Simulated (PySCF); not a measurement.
**BCCD(T)/STO-3G run of SiH4 (SMILES [H][Si]([H])([H])[H])**

Aim: the energy change on altering one bond length of SiH4 at BCCD(T)/STO-3G, from 2 runs. Input form: a Python script.

The results are computed with PySCF 2.14.0.

13 further runs of the same task are left out: 1 that didn't finish, 12 set aside as unsound or not needed.

## (1) The system as given

The species is SiH4 (5 atoms), meant as a singlet with charge 0. As SMILES, `[H][Si]([H])([H])[H]`. Geometry: relaxed at GFN2-xTB.

Bond lengths: Si1–H2 1.461 Å, Si1–H3 1.461 Å, Si1–H4 1.461 Å, Si1–H5 1.461 Å. Angles: H2–Si1–H3 109.5°, H2–Si1–H4 109.5°, H2–Si1–H5 109.5°, H3–Si1–H4 109.5°, H3–Si1–H5 109.5°, H4–Si1–H5 109.5°.

## (2) A single-point energy at BCCD(T)/STO-3G

Input file run.py:

```python
from pyscf import gto, scf, cc
from pyscf.cc.bccd import bccd_kernel_

mol = gto.M(
    atom='''
Si     0.000060    -0.000040     0.000090
H      0.011300    -0.019430     1.460880
H      1.373450     0.011260    -0.497760
H     -0.696580     1.196700    -0.465720
H     -0.688230    -1.188490    -0.497490
''',
    charge=0,
    max_memory=1860,
    verbose=3,
    basis='sto-3g',
    spin=0,
)

myscf = scf.RHF(mol)
myscf.conv_tol = 1e-10
myscf.kernel()
if not myscf.converged:
    myscf = myscf.newton().run(myscf.mo_coeff, myscf.mo_occ)

mycc = cc.CCSD(myscf, frozen=5).run()
mycc = bccd_kernel_(mycc, diis=True)
e_t = mycc.ccsd_t()
e_tot = mycc.e_tot + e_t
print('Final energy', e_tot)
```

Command:

```console
OMP_NUM_THREADS=1 python run.py
```

Standard output:

```text
converged SCF energy = -287.913984027032
E(CCSD) = -287.9818638365036  E_corr = -0.06787980947188679
BCCD loop starts.

******** <class 'pyscf.cc.ccsd.CCSD'> ********
CC2 = 0
CCSD nocc = 4, nmo = 8
frozen orbitals 5
max_cycle = 50
direct = 0
conv_tol = 1e-07
conv_tol_normt = 1e-05
diis_space = 6
diis_start_cycle = 0
diis_start_energy_diff = 1e+09
Init E_corr(CCSD) = -0.0678323327096323
cycle = 1  E_corr(CCSD) = -0.0681528364809927  dE = -0.000320503771  norm(t1,t2) = 0.00915386
cycle = 2  E_corr(CCSD) = -0.0681210231844626  dE = 3.18132965e-05  norm(t1,t2) = 0.00162596
cycle = 3  E_corr(CCSD) = -0.0680836790054906  dE = 3.7344179e-05  norm(t1,t2) = 0.000351688
cycle = 4  E_corr(CCSD) = -0.0680694150980731  dE = 1.42639074e-05  norm(t1,t2) = 4.54386e-05
cycle = 5  E_corr(CCSD) = -0.0680681604942983  dE = 1.25460377e-06  norm(t1,t2) = 6.06253e-06
cycle = 6  E_corr(CCSD) = -0.0680680005350561  dE = 1.59959242e-07  norm(t1,t2) = 1.54158e-06
cycle = 7  E_corr(CCSD) = -0.0680680422286737  dE = -4.16936176e-08  norm(t1,t2) = 2.75109e-07
CCSD converged
E(CCSD) = -287.9818497877197  E_corr = -0.06806804222867367
BCC iter:    0  E:    -287.981849787720  dE:    1.405e-05  |t1|:    1.346e-03

******** <class 'pyscf.cc.ccsd.CCSD'> ********
CC2 = 0
CCSD nocc = 4, nmo = 8
frozen orbitals 5
max_cycle = 50
direct = 0
conv_tol = 1e-07
conv_tol_normt = 1e-05
diis_space = 6
diis_start_cycle = 0
diis_start_energy_diff = 1e+09
Init E_corr(CCSD) = -0.0680460454366606
cycle = 1  E_corr(CCSD) = -0.0680124565525815  dE = 3.35888841e-05  norm(t1,t2) = 0.00110712
cycle = 2  E_corr(CCSD) = -0.0680170665138389  dE = -4.60996126e-06  norm(t1,t2) = 0.00019751
cycle = 3  E_corr(CCSD) = -0.0680217782082105  dE = -4.71169437e-06  norm(t1,t2) = 4.27313e-05
cycle = 4  E_corr(CCSD) = -0.0680235095219413  dE = -1.73131373e-06  norm(t1,t2) = 5.44627e-06
cycle = 5  E_corr(CCSD) = -0.0680236486675908  dE = -1.3914565e-07  norm(t1,t2) = 6.46372e-07
cycle = 6  E_corr(CCSD) = -0.0680236720010367  dE = -2.33334458e-08  norm(t1,t2) = 1.78379e-07
CCSD converged
E(CCSD) = -287.981851524151  E_corr = -0.06802367200103665
BCC iter:    1  E:    -287.981851524151  dE:   -1.736e-06  |t1|:    3.074e-07
CCSD(T) correction = -0.000348850840783493
Final energy -287.9822003749917
```

Wall time 0.8 s (1 thread of Arm Neoverse V1, shared host); peak memory 0.1 GiB.

## (3) The distorted shape at the same level

Input file input.py:

```python
from pyscf import gto, cc
from pyscf.cc.bccd import bccd_kernel_

mol = gto.M(
    atom='''
Si      -1.098660      -0.009080       0.398373
H       -1.087420      -0.028470       1.859163
H        1.373450       0.011260      -0.497760
H       -1.795300       1.187660      -0.067437
H       -1.786950      -1.197530      -0.099207
''',
    basis='sto-3g',
    max_memory=1860,
    verbose=3,
)

hf = mol.RHF()
hf.conv_tol = 1e-10
hf.kernel()
if not hf.converged:
    hf = hf.newton().run(hf.mo_coeff, hf.mo_occ)

mycc = cc.CCSD(hf, frozen=5).run()
mycc = bccd_kernel_(mycc, diis=True)
e_t = mycc.ccsd_t()
e_final = mycc.e_tot + e_t
print('Final energy', e_final)
```

Command:

```console
OMP_NUM_THREADS=1 python input.py
```

Standard output:

```text
converged SCF energy = -287.66930517117
E(CCSD) = -287.8210611865271  E_corr = -0.1517560153573164
BCCD loop starts.

******** <class 'pyscf.cc.ccsd.CCSD'> ********
CC2 = 0
CCSD nocc = 4, nmo = 8
frozen orbitals 5
max_cycle = 50
direct = 0
conv_tol = 1e-07
conv_tol_normt = 1e-05
diis_space = 6
diis_start_cycle = 0
diis_start_energy_diff = 1e+09
Init E_corr(CCSD) = -0.14752069002513
cycle = 1  E_corr(CCSD) = -0.160974877929685  dE = -0.0134541879  norm(t1,t2) = 0.130999
cycle = 2  E_corr(CCSD) = -0.15708634483269  dE = 0.0038885331  norm(t1,t2) = 0.0302015
cycle = 3  E_corr(CCSD) = -0.157752832989354  dE = -0.000666488157  norm(t1,t2) = 0.00891078
cycle = 4  E_corr(CCSD) = -0.157623804838961  dE = 0.00012902815  norm(t1,t2) = 0.000841208
cycle = 5  E_corr(CCSD) = -0.157591367512597  dE = 3.24373264e-05  norm(t1,t2) = 0.000151181
cycle = 6  E_corr(CCSD) = -0.157581845275452  dE = 9.52223714e-06  norm(t1,t2) = 4.96007e-05
cycle = 7  E_corr(CCSD) = -0.1575812059104  dE = 6.39365052e-07  norm(t1,t2) = 1.88578e-05
cycle = 8  E_corr(CCSD) = -0.157580553397821  dE = 6.52512579e-07  norm(t1,t2) = 4.14374e-06
cycle = 9  E_corr(CCSD) = -0.157580609543527  dE = -5.61457062e-08  norm(t1,t2) = 6.57168e-07
CCSD converged
E(CCSD) = -287.821054511325  E_corr = -0.1575806095435272
BCC iter:    0  E:    -287.821054511325  dE:    6.675e-06  |t1|:    3.773e-02

******** <class 'pyscf.cc.ccsd.CCSD'> ********
CC2 = 0
CCSD nocc = 4, nmo = 8
frozen orbitals 5
max_cycle = 50
direct = 0
conv_tol = 1e-07
conv_tol_normt = 1e-05
diis_space = 6
diis_start_cycle = 0
diis_start_energy_diff = 1e+09
Init E_corr(CCSD) = -0.156026435857971
cycle = 1  E_corr(CCSD) = -0.15259734962729  dE = 0.00342908623  norm(t1,t2) = 0.0453241
cycle = 2  E_corr(CCSD) = -0.154289486083027  dE = -0.00169213646  norm(t1,t2) = 0.0114224
cycle = 3  E_corr(CCSD) = -0.15418177149422  dE = 0.000107714589  norm(t1,t2) = 0.00317477
cycle = 4  E_corr(CCSD) = -0.15434666749396  dE = -0.000164896  norm(t1,t2) = 0.0006276
cycle = 5  E_corr(CCSD) = -0.154351120133536  dE = -4.45263958e-06  norm(t1,t2) = 2.94193e-05
cycle = 6  E_corr(CCSD) = -0.154352312136495  dE = -1.19200296e-06  norm(t1,t2) = 9.19463e-06
cycle = 7  E_corr(CCSD) = -0.154352700673342  dE = -3.88536847e-07  norm(t1,t2) = 3.13786e-06
cycle = 8  E_corr(CCSD) = -0.154352743802663  dE = -4.31293211e-08  norm(t1,t2) = 9.21433e-07
CCSD converged
E(CCSD) = -287.8210752483579  E_corr = -0.1543527438026629
BCC iter:    1  E:    -287.821075248358  dE:   -2.074e-05  |t1|:    3.118e-04

******** <class 'pyscf.cc.ccsd.CCSD'> ********
CC2 = 0
CCSD nocc = 4, nmo = 8
frozen orbitals 5
max_cycle = 50
direct = 0
conv_tol = 1e-07
conv_tol_normt = 1e-05
diis_space = 6
diis_start_cycle = 0
diis_start_energy_diff = 1e+09
Init E_corr(CCSD) = -0.154356922835713
cycle = 1  E_corr(CCSD) = -0.154381250084913  dE = -2.43272492e-05  norm(t1,t2) = 0.000351925
cycle = 2  E_corr(CCSD) = -0.154369627830493  dE = 1.16222544e-05  norm(t1,t2) = 8.31128e-05
cycle = 3  E_corr(CCSD) = -0.154370615216577  dE = -9.87386085e-07  norm(t1,t2) = 2.22125e-05
cycle = 4  E_corr(CCSD) = -0.154369799659809  dE = 8.15556768e-07  norm(t1,t2) = 4.85728e-06
cycle = 5  E_corr(CCSD) = -0.15436974604401  dE = 5.36157996e-08  norm(t1,t2) = 6.40086e-07
CCSD converged
E(CCSD) = -287.8210744630078  E_corr = -0.1543697460440096
BCC iter:    2  E:    -287.821074463008  dE:    7.854e-07  |t1|:    1.072e-05

******** <class 'pyscf.cc.ccsd.CCSD'> ********
CC2 = 0
CCSD nocc = 4, nmo = 8
frozen orbitals 5
max_cycle = 50
direct = 0
conv_tol = 1e-07
conv_tol_normt = 1e-05
diis_space = 6
diis_start_cycle = 0
diis_start_energy_diff = 1e+09
Init E_corr(CCSD) = -0.154369660312989
cycle = 1  E_corr(CCSD) = -0.154369503665198  dE = 1.56647791e-07  norm(t1,t2) = 9.43993e-06
cycle = 2  E_corr(CCSD) = -0.154369612673691  dE = -1.09008493e-07  norm(t1,t2) = 1.83734e-06
cycle = 3  E_corr(CCSD) = -0.154369608678654  dE = 3.99503758e-09  norm(t1,t2) = 4.54284e-07
CCSD converged
E(CCSD) = -287.8210745579389  E_corr = -0.1543696086786538
BCC iter:    3  E:    -287.821074557939  dE:   -9.493e-08  |t1|:    7.524e-07
CCSD(T) correction = -0.00211475677615284
Final energy -287.823189314715
```

Run time: 1.1 s. Hardware: 1 thread of Arm Neoverse V1, shared host; peak memory 0.12 GiB.

## (4) Summary of results

Level: BCCD(T)/STO-3G, 5 core orbitals frozen.

| quantity | value |
| --- | --- |
| first shape: total energy | -287.98220 Eh |
| first shape: correlation energy (5 core orbitals frozen) | -68.2 mEh |
| first shape: (T) correction | -0.35 mEh |
| distorted shape: total energy | -287.82319 Eh |
| distorted shape: correlation energy (5 core orbitals frozen) | -153.9 mEh |
| distorted shape: (T) correction | -2.11 mEh |
| energy change with the Si1–H3 bond stretched from 1.461 to 2.630 Å | 4.327 eV |

**Reading.** With the Si1–H3 bond stretched from 1.461 to 2.630 Å the energy rises by 4.33 eV (100 kcal/mol). The first shape isn't relaxed at this level, so the change isn't measured from a minimum. A restricted reference can't describe the breaking bond well at this length. The minimal basis adds a large error of its own. The triples (first shape) make up 0.5 % of the correlation energy. The triples (distorted shape) make up 1.4 % of the correlation energy.
